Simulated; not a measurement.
Input (X2C-CCSD(T)/cc-pVTZ-DK):

Input:
```yaml
crystal:
  periodic: [false, false, false]
  atoms:
    - {symbol: C, position_ang: [-0.00541272, 0.00514807, 0.86088345]}
    - {symbol: C, position_ang: [-0.00020344, -0.64634739, -0.49579893]}
    - {symbol: C, position_ang: [0.00648613, 0.64037189, -0.50345144]}
    - {symbol: H, position_ang: [0.90225350, 0.00400638, 1.46236727]}
    - {symbol: H, position_ang: [-0.92057007, 0.01341463, 1.45085018]}
    - {symbol: H, position_ang: [-0.00162276, -1.57792247, -1.03216063]}
    - {symbol: H, position_ang: [0.01471952, 1.56546606, -1.05085530]}
basis:
  gaussian:
    orbitals: cc-pVTZ-DK
magnetization: {spin_polarized: false}
correlation: {method: ccsd_t, electrons: outside_noble_gas}
```

Output:

```
Functional definition: HF
integrals: 0.33 GiB planned
816 factors; integrals over basis functions are off by at most 9.6e-4 eV
mean field: 0.33 GiB planned
mean field evaluation 1: about -3152.0719 eV, gradient 2.7e1 eV
mean field evaluation 2: about -3152.0756 eV, gradient 2.7e1 eV
mean field evaluation 4: about -3154.0335 eV, gradient 2.7e0 eV
mean field evaluation 8: about -3154.0561 eV, gradient 2.4e-4 eV
mean field evaluation 16: about -3154.0558 eV, gradient 2.8e-1 eV
mean field -3154.05614339 eV, -115.9094253737 hartree, gradient 2.8e-6 eV, S^2 0.000000; 0 other end points of the search recorded, 0 dependent functions left out
3 core orbitals not correlated
reference -3154.05614339 eV, -115.9094253737 hartree; 8, 8 occupied and 135, 135 virtual orbitals, 816 factors
second order -13.23586481 eV of doubles, -0.00000000 eV of singles
coupled cluster: 0.54 GiB planned
cycle   1  -13.41474360 eV  change   -1.8e-1 eV  update   7.4e-2
cycle   2  -13.77057776 eV  change   -3.6e-1 eV  update   2.3e-2
cycle   3  -13.82927467 eV  change   -5.9e-2 eV  update   9.7e-3
cycle   4  -13.82954478 eV  change   -2.7e-4 eV  update   2.7e-3
cycle   5  -13.83094609 eV  change   -1.4e-3 eV  update   7.7e-4
cycle   6  -13.83104775 eV  change   -1.0e-4 eV  update   1.9e-4
cycle   7  -13.83098812 eV  change    6.0e-5 eV  update   4.6e-5
cycle   8  -13.83099852 eV  change   -1.0e-5 eV  update   1.4e-5
perturbative correction -0.65465747 eV, -0.0240582181 hartree
Total energy: -3168.54179938 eV, -116.4417634123 hartree
Relativity: scalar
```
